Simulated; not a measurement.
The input (input.yaml):

```yaml
crystal:
  periodic: [false, false, false]
  atoms:
    - { symbol: C, position_ang: [-0.064, -1.01083, -0.01797] }
    - { symbol: O, position_ang: [-0.90096, -0.02162, 0.17971] }
    - { symbol: Al, position_ang: [0.50061, 0.70807, -0.72674] }
    - { symbol: H, position_ang: [-0.17447, -1.8204, 0.71674] }
    - { symbol: H, position_ang: [0.63882, 2.14477, -0.15175] }
magnetization:
  spin_polarized: true
  initial_magnetization: 1
basis:
  gaussian: { orbitals: def2-SVP }
hamiltonian:
  xc: r2scan
  dispersion: d4
relax:
  f_tol: 0.02
  max_steps: 50
```

Command:

```bash
$ dft run input.yaml --threads 2 --pin off --max-ram 3072MiB --backend cpu --events-out ev --progress --plain --runs-dir out
```

Hardware: 2 threads of AMD EPYC 7B13 (Zen 3), on a shared host.

**Question.** Roughly how long does this run take, and how much memory?

**Answer.** 21 s, with a peak of 0.2 GiB, for 11 ionic steps.
